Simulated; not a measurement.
Coupled-cluster diagnostics for C₄⁻ (the lowest doublet isomer of a short search).

Geometry of the doublet (PBE-D4/def2-TZVPD):

```
atom   x (Å)   y (Å)   z (Å)
  C1   0.633   0.109   0.189
  C2  -1.847  -0.318  -0.551
  C3   1.847   0.318   0.551
  C4  -0.633  -0.109  -0.189
```

Correlated methods freeze 4 core orbitals. At PBE0-D4/def2-TZVPD a triplet of charge 0 lies 0.89 eV below the restricted singlet at the same geometry. The structure comes from a short search, and lower isomers may exist.

Geometry of the charge -1 quartet (PBE-D4/def2-TZVPD):

```xyz
4

C    -0.348    0.536    0.003
C     1.129   -1.658   -0.169
C    -1.129    1.658    0.169
C     0.348   -0.536   -0.003
```

(1) Estimate the CCSD(T) correlation energy, the shares of MP2 and (T), T1 and the reference's ⟨S²⟩ for: charge -1, doublet, own geometry in def2-TZVPPD; charge -1, quartet, own geometry in def2-TZVPPD; charge 0, singlet, vertical in def2-TZVPPD; and the rough time on 4 threads of Arm Neoverse V1 on a shared host.

Answers

(1) 
```json
{"state": "charge -1, doublet, own geometry", "basis": "def2-TZVPPD", "correlation (eV)": "-16.532", "MP2 share (%)": "88.6", "(T) share (%)": "6.3", "T1": "0.047", "⟨S²⟩ (pure)": "1.03 (0.75)", "wall time": "32 s", "remarks": "large T1, spin-contaminated"}
{"state": "charge -1, quartet, own geometry", "basis": "def2-TZVPPD", "correlation (eV)": "-15.629", "MP2 share (%)": "88.4", "(T) share (%)": "6.0", "T1": "0.032", "⟨S²⟩ (pure)": "3.91 (3.75)", "wall time": "11 s", "remarks": "spin-contaminated"}
{"state": "charge 0, singlet, vertical", "basis": "def2-TZVPPD", "correlation (eV)": "-16.151", "MP2 share (%)": "88.6", "(T) share (%)": "6.5", "T1": "0.023", "⟨S²⟩ (pure)": "0.00 (0.00)", "wall time": "4.5 s", "remarks": "large T1, restricted SCF unstable"}
```
Customary marks for T1 are 0.02 (closed shells), 0.045 (open shells) and about 0.05 (3d metals). T1 exceeds 0.02 in 3 of 3 rows and 0.045 in 1; the higher it lies, the less the single-reference result can be trusted.
